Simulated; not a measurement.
**One shape, several levels: CHCl2F (dichlorofluoromethane)**

We compute a comparison of 6 runs (B3LYP/6-31G*, B3LYP/def2-SVPD, BHLYP/def2-SVPD, CAM-B3LYP/def2-SVPD, HSE06/def2-SVPD, BCCD(T)/def2-SVPD) of CHCl2F (dichlorofluoromethane). 

Program for the calculation: unnamed code.

78 further runs of the same task are left out: 78 set aside as unsound or not needed.

## Step 1: The structure to begin with

CHCl2F has 5 atoms, charge 0, and is taken as a singlet. SMILES: `FC(Cl)Cl`. The F1–C2 distance was set to 2.011 Å, away from the relaxed value. At this shape a bond of the SMILES string is far longer than usual.

Bond lengths: C2–Cl3 1.759 Å, C2–Cl4 1.759 Å, C2–H5 1.088 Å. Angles: Cl3–C2–Cl4 111.6°, Cl3–C2–H5 108.4°, Cl4–C2–H5 108.4°. A long bond or contact: F1–C2 2.011 Å.

## Step 2: A single-point energy at B3LYP/6-31G(d) (spherical functions) (run 1)

run.yaml

```yaml
basis:
  gaussian:
    orbitals: 6-31G_st_-spherical.json
crystal:
  periodic: [false, false, false]
  atoms:
    - {symbol: F, position_ang: [-0.889116, 0.149051, 1.830283]}
    - {symbol: C, position_ang: [0.006400, 0.099400, 0.030700]}
    - {symbol: Cl, position_ang: [1.459900, -0.886800, 0.126900]}
    - {symbol: Cl, position_ang: [-1.120400, -0.525200, -1.167100]}
    - {symbol: H, position_ang: [0.294600, 1.106400, -0.262500]}
hamiltonian:
  xc: {name: B3LYP}
accuracy: high
output: {orbitals: {seedname: orbitals}}
```

The basis set 6-31G* is read from a file made from the Basis Set Exchange's data (not shown).

Launch:

```console
$ dft run run.yaml --threads 1 --pin off --max-ram 3480MiB --events-out events.jsonl --progress --plain --runs-dir runs
```

The log of the run:

```text
Warning: RAYON_NUM_THREADS=1 ignored (pool sized by the plan → 1); use --threads N
Functional definition: B3LYP
  name "B3LYP"
  parameter a0 = 0.2
  parameter ax = 0.72
  parameter ac = 0.81
  exchange = (1 - a0 - ax)*slater_x + ax*b88_x + a0*exact_x
  correlation = (1 - ac)*vwn_rpa_c + ac*lyp_c
1385 factors; integrals over basis functions are off by at most 4.0e-9 eV
mean field evaluation 1: about -28808.0459 eV, gradient 4.1e1 eV
mean field evaluation 2: about -28576.4603 eV, gradient 2.7e2 eV
mean field evaluation 4: about -28811.4986 eV, gradient 9.8e0 eV
mean field evaluation 8: about -28811.8148 eV, gradient 7.6e-1 eV
mean field evaluation 16: about -28811.8162 eV, gradient 3.8e-5 eV
mean field -28811.81620510 eV, -1058.8147161871 hartree, gradient 5.8e-8 eV, S^2 0.000000; 0 other end points of the search recorded, 0 dependent functions left out
reference -28811.81623711 eV, -1058.8147173632 hartree; 25, 25 occupied and 41, 41 virtual orbitals, 1385 factors
Total energy: -28811.81623711 eV, -1058.8147173632 hartree
```

It took 4.2 s on 1 thread of Arm Neoverse V2, shared host; peak memory 0.19 GiB.

## Step 3: A single-point energy at B3LYP/def2-SVPD (run 2)

molecule.yaml

```yaml
basis:
  gaussian: {orbitals: def2-SVPD}
crystal:
  periodic: [false, false, false]
  atoms:
    - {symbol: F, position_ang: [-0.889116, 0.149051, 1.830283]}
    - {symbol: C, position_ang: [0.006400, 0.099400, 0.030700]}
    - {symbol: Cl, position_ang: [1.459900, -0.886800, 0.126900]}
    - {symbol: Cl, position_ang: [-1.120400, -0.525200, -1.167100]}
    - {symbol: H, position_ang: [0.294600, 1.106400, -0.262500]}
hamiltonian: {xc: {name: B3LYP}}
accuracy: high
output: {orbitals: {seedname: orbitals}}
```

Launch:

```console
$ dft run molecule.yaml --threads 1 --pin off --max-ram 3480MiB --events-out events.jsonl --progress --plain --runs-dir runs
```

The log of the run:

```text
Warning: RAYON_NUM_THREADS=1 ignored (pool sized by the plan → 1); use --threads N
Functional definition: B3LYP
  name "B3LYP"
  parameter a0 = 0.2
  parameter ax = 0.72
  parameter ac = 0.81
  exchange = (1 - a0 - ax)*slater_x + ax*b88_x + a0*exact_x
  correlation = (1 - ac)*vwn_rpa_c + ac*lyp_c
2050 factors; integrals over basis functions are off by at most 3.1e-9 eV
mean field evaluation 1: about -28799.3721 eV, gradient 4.3e1 eV
mean field evaluation 2: about -28623.9142 eV, gradient 2.6e2 eV
mean field evaluation 4: about -28802.8902 eV, gradient 1.2e1 eV
mean field evaluation 8: about -28803.1958 eV, gradient 3.9e-1 eV
mean field evaluation 16: about -28803.2939 eV, gradient 6.6e-5 eV
mean field -28803.29394106 eV, -1058.5015287602 hartree, gradient 2.4e-8 eV, S^2 0.000000; 0 other end points of the search recorded, 0 dependent functions left out
reference -28803.29397546 eV, -1058.5015300241 hartree; 25, 25 occupied and 80, 80 virtual orbitals, 2050 factors
Total energy: -28803.29397546 eV, -1058.5015300241 hartree
```

Run time: 6.9 s. Hardware: 1 thread of Arm Neoverse V2, shared host; peak memory 0.35 GiB.

Runs 3 to 5 aren't shown in full; the table further down has their settings and results.

## Step 4: A single-point energy at BCCD(T)/def2-SVPD (run 6)

input.yaml

```yaml
crystal:
  periodic: [false, false, false]
  atoms:
    - symbol: F
      position_ang: [-0.889116, 0.149051, 1.830283]
    - symbol: C
      position_ang: [0.006400, 0.099400, 0.030700]
    - symbol: Cl
      position_ang: [1.459900, -0.886800, 0.126900]
    - symbol: Cl
      position_ang: [-1.120400, -0.525200, -1.167100]
    - symbol: H
      position_ang: [0.294600, 1.106400, -0.262500]
basis:
  gaussian:
    orbitals: def2-SVPD
correlation:
  method: bccd_t
  frozen_orbitals: {C: 1, Cl: 5, F: 1, H: 0}
accuracy: high
scf:
  omitted_lower_state_checks: [cluster_reference, increment]
```

Launch:

```console
$ dft run input.yaml --threads 1 --pin off --max-ram 3480MiB --events-out events.jsonl --progress --plain --runs-dir runs
```

The log of the run (excerpt; [...] marks lines left out):

```text
Warning: RAYON_NUM_THREADS=1 ignored (pool sized by the plan → 1); use --threads N
Functional definition: HF
  name "HF"
[...]
2050 factors; integrals over basis functions are off by at most 3.1e-9 eV
[...]
mean field -28744.98134685 eV, -1056.3585804487 hartree, gradient 1.4e-8 eV, S^2 0.000000; 0 other end points of the search recorded, 0 dependent functions left out; unrestricted orbitals would lower it
12 core orbitals not correlated: weight in the atoms' cores, before any rotation towards them, 1.000 or more for the frozen orbitals, at most 0.000 for the correlated occupied ones
reference -28744.98134685 eV, -1056.3585804487 hartree; 13, 13 occupied and 80, 80 virtual orbitals, 2050 factors
second order -18.06207927 eV of doubles, -0.00000000 eV of singles
cycle   1  -17.80143994 eV  change    2.6e-1 eV  update   1.6e-1
[...]
cycle  29  -18.67781838 eV  change    2.5e-9 eV  update   2.5e-9
perturbative correction -0.85719724 eV, -0.0315014176 hartree
Total energy: -28764.51636248 eV, -1057.0764790315 hartree
Checks for a lower state left out: cluster_reference, increment
```

Wall time 51 s (1 thread of Arm Neoverse V2, shared host); peak memory 1 GiB.

## Step 5: Overview of the runs

```csv
run,level,frozen core orbitals,energy (Eh),HOMO energy (eV),LUMO energy (eV),HOMO–LUMO gap (eV),wall time
1,B3LYP/6-31G* (spherical functions),–,-1058.814717,-8.78,-3.59,5.19,4.2 s
2,B3LYP/def2-SVPD,–,-1058.501530,-9.52,-4.21,5.31,6.9 s
3,BHLYP/def2-SVPD,–,-1058.387123,-11.28,-2.90,8.39,9.3 s
4,CAM-B3LYP/def2-SVPD,–,-1058.446230,-11.31,-2.86,8.45,9 s
5,HSE06/def2-SVPD,–,-1058.002772,-9.43,-4.36,5.07,8.1 s
6,BCCD(T)/def2-SVPD,12,-1057.076479,–,–,–,51 s
```

## Step 6: What came out

| quantity | value |
| --- | --- |
| run 6: total energy | -1057.07648 Eh |
| run 6: correlation energy (12 core orbitals frozen) | -717.9 mEh |
| run 6: (T) correction | -31.50 mEh |

Over runs 1, 2, 3, 4, 5 the HOMO–LUMO gap runs from 5.07 eV (HSE06/def2-SVPD) to 8.45 eV (CAM-B3LYP/def2-SVPD). Totals of different functionals can't be ranked against each other. In run 6 the log says that unrestricted orbitals would lower the reference, so the values rest on an unstable closed-shell determinant (other closed-shell runs at this shape may share the fault). All runs together took 89 s, the longest 51 s.
